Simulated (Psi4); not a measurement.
# C2H6S (SMILES CSC): CCSD/cc-pVDZ

Aim: the vertical ionisation energy of C2H6S at CCSD/cc-pVDZ, from 2 runs. 

The calculation is run with Psi4 1.11.

1 further run of the same task is left out (set aside as unsound or not needed).

## Step 1: The molecule

C2H6S: 9 atoms, total charge 0, spin state singlet. SMILES: `CSC`. Geometry: relaxed at PBE0-D4/def2-TZVP.

Bond lengths: C1–S2 1.795 Å, S2–C3 1.795 Å, C1–H4 1.092 Å, C1–H5 1.090 Å, C1–H6 1.092 Å, C3–H7 1.092 Å, C3–H8 1.090 Å, C3–H9 1.092 Å. Some angles: C1–S2–C3 99.4°, S2–C1–H4 111.2°, S2–C1–H5 107.2°, S2–C1–H6 111.2°, S2–C3–H7 111.2°, S2–C3–H8 107.2°, S2–C3–H9 111.2°, H4–C1–H5 108.7°, H4–C1–H6 109.7°, H5–C1–H6 108.7°.

## Step 2: A single-point energy at CCSD/cc-pVDZ

input.in

```
memory 1600 MB

molecule {
  0 1
  C     -0.474900     1.046900    -0.732500
  S      0.826500    -0.185400    -0.836000
  C      0.522600    -1.063400     0.700100
  H     -1.461300     0.579200    -0.706700
  H     -0.404700     1.666000    -1.627400
  H     -0.347400     1.684100     0.145100
  H     -0.474300    -1.508800     0.710500
  H      1.262800    -1.861300     0.767400
  H      0.639300    -0.403800     1.562500
  units angstrom
  symmetry c1
}

set basis cc-pVDZ
set puream true
set e_convergence 1e-09
set d_convergence 1e-08
set scf_type pk
set num_frozen_docc 7

result = energy("ccsd")
```

The run is started by

```sh
$ psi4 -i input.in -o input.out -n 1
```

input.out:

```text
[...]
  Running in c1 symmetry.
[...]
  Nuclear repulsion =  111.397065897572247
[...]
  Multiplicity = 1
[...]
  Nalpha       = 17
  Nbeta        = 17
[...]
    Number of basis functions: 76
[...]
   @RHF iter   1:  -476.69424137336125   -4.66738e-01   3.85154e-03 DIIS/ADIIS
[...]
   @RHF iter  10:  -476.75832160061043   -1.68825e-11   6.71861e-09 DIIS
[...]
    Orbital Energies [Eh]
    ---------------------
    Doubly Occupied:
       1A    -91.935597     2A    -11.254896     3A    -11.254879
       4A     -8.939599     5A     -6.621694     6A     -6.620055
       7A     -6.617796     8A     -1.064300     9A     -0.951533
      10A     -0.804799    11A     -0.602255    12A     -0.600732
      13A     -0.576454    14A     -0.561965    15A     -0.492267
      16A     -0.431271    17A     -0.332116
[...]
  @RHF Final Energy:  -476.75832160061043
   => Energetics <=
    Nuclear Repulsion Energy =            111.3970658975722472
    One-Electron Energy =                -876.9863584582526528
    Two-Electron Energy =                 288.8309709600699762
    Total Energy =                       -476.7583216006104294
[...]
 Multipole Moments:
 ------------------------------------------------------------------------------------
     Multipole            Electronic (a.u.)      Nuclear  (a.u.)        Total (a.u.)
 ------------------------------------------------------------------------------------
 L = 1.  Multiply by 2.5417464519 to convert [e a0] to [Debye]
 Dipole X            :          2.6567763           -3.1025308           -0.4457546
 Dipole Y            :         -0.5863391            0.6846892            0.0983501
 Dipole Z            :         -2.7136104            3.1688697            0.4552593
 Magnitude           :                                                    0.6446944
[...]
      * MP2 total energy                      = -477.187911394260425
[...]
      * CCSD total energy                     = -477.234637240754978
[...]
```

Run time: 19 s. Hardware: 1 thread of Intel Xeon at 2.70GHz, shared host; peak memory 0.47 GiB.

## Step 3: The doublet cation, same level

run_ase.py

```python
import numpy as np
from ase.calculators.psi4 import Psi4
from ase import Atoms

mol = Atoms(['C', 'S', 'C', 'H', 'H', 'H', 'H', 'H', 'H'], positions=[
    [-0.474900, 1.046900, -0.732500],
    [0.826500, -0.185400, -0.836000],
    [0.522600, -1.063400, 0.700100],
    [-1.461300, 0.579200, -0.706700],
    [-0.404700, 1.666000, -1.627400],
    [-0.347400, 1.684100, 0.145100],
    [-0.474300, -1.508800, 0.710500],
    [1.262800, -1.861300, 0.767400],
    [0.639300, -0.403800, 1.562500],
])
calc = Psi4(atoms=mol, method='ccsd', basis='cc-pVDZ', memory='1600MB', num_threads=1, charge=1, multiplicity=2, label='calc', reference='uhf')
calc.psi4.set_options({'puream': True, 'e_convergence': 1e-09, 'd_convergence': 1e-08, 'scf_type': 'pk', 'num_frozen_docc': 7, 'maxiter': 100})
mol.calc = calc

print(f'energy: {mol.get_potential_energy():.6f} eV')
```

The run is started by

```sh
$ python run_ase.py
```

calc.dat:

```text
[...]
  Running in c1 symmetry.
[...]
  Nuclear repulsion =  111.397065897572247
[...]
  Multiplicity = 2
[...]
  Nalpha       = 17
  Nbeta        = 16
[...]
    Number of basis functions: 76
[...]
   @UHF iter   1:  -476.38739868293288   -1.59895e-01   4.30352e-03 DIIS/ADIIS
[...]
   @UHF iter  14:  -476.47723964171098   -9.09495e-13   4.31949e-09 DIIS
[...]
   @S^2 Observed:                7.632741089E-01
[...]
    Orbital Energies [Eh]
    ---------------------
    Alpha Occupied:
       1A    -92.289763     2A    -11.485909     3A    -11.485892
       4A     -9.291444     5A     -6.986942     6A     -6.968834
       7A     -6.966506     8A     -1.364943     9A     -1.188626
      10A     -1.080636    11A     -0.862993    12A     -0.836063
      13A     -0.822303    14A     -0.795045    15A     -0.739216
      16A     -0.714762    17A     -0.683352
    Alpha Virtual:
      18A     -0.048922    19A     -0.015743    20A      0.001867
      21A      0.046304    22A      0.047103    23A      0.074781
      24A      0.085082    25A      0.099926    26A      0.285365
[...]
  @UHF Final Energy:  -476.47723964171098
   => Energetics <=
    Nuclear Repulsion Energy =            111.3970658975722472
    One-Electron Energy =                -867.5738119097989056
    Two-Electron Energy =                 279.6995063705156781
    Total Energy =                       -476.4772396417109803
  UHF NO Occupations:
  HONO-2 :   15  A 1.9991286
  HONO-1 :   16  A 1.9952285
[...]
 Multipole Moments:
 ------------------------------------------------------------------------------------
     Multipole            Electronic (a.u.)      Nuclear  (a.u.)        Total (a.u.)
 ------------------------------------------------------------------------------------
 L = 1.  Multiply by 2.5417464519 to convert [e a0] to [Debye]
 Dipole X            :          2.7562327           -3.1025308           -0.3462982
 Dipole Y            :         -0.6082647            0.6846892            0.0764245
 Dipole Z            :         -2.8151735            3.1688697            0.3536962
 Magnitude           :                                                    0.5008634
[...]
      * MP2 total energy                      = -476.875816454909170
[...]
      * CCSD total energy                     = -476.926290057560948
```

Standard output:

```text
energy: -12977.825384 eV
```

Wall time 38 s (1 thread of Intel Xeon at 2.70GHz, shared host); peak memory 0.44 GiB.

## Step 4: What came out

At CCSD/cc-pVDZ, 7 core orbitals frozen:

```
                                                                  quantity          value
                                               singlet C2H6S: total energy  -477.23464 Eh
                        singlet C2H6S: HOMO energy (Hartree–Fock orbitals)       -9.04 eV
                        singlet C2H6S: LUMO energy (Hartree–Fock orbitals)        4.86 eV
                      singlet C2H6S: HOMO–LUMO gap (Hartree–Fock orbitals)       13.90 eV
                singlet C2H6S: correlation energy (7 core orbitals frozen)     -476.3 mEh
                                              singlet C2H6S: T1 diagnostic          0.008
                                              doublet cation: total energy  -476.92629 Eh
doublet cation: HOMO energy (Hartree–Fock orbitals) (highest over α and β)      -18.59 eV
 doublet cation: LUMO energy (Hartree–Fock orbitals) (lowest over α and β)       -6.33 eV
               doublet cation: correlation energy (7 core orbitals frozen)     -449.1 mEh
                         doublet cation: ⟨S²⟩ of the reference determinant          0.763
                                             doublet cation: T1 diagnostic          0.019
                        vertical ionisation energy (to the doublet cation)       8.391 eV
```

In words: Removing an electron at fixed nuclei costs 8.39 eV (810 kJ/mol).
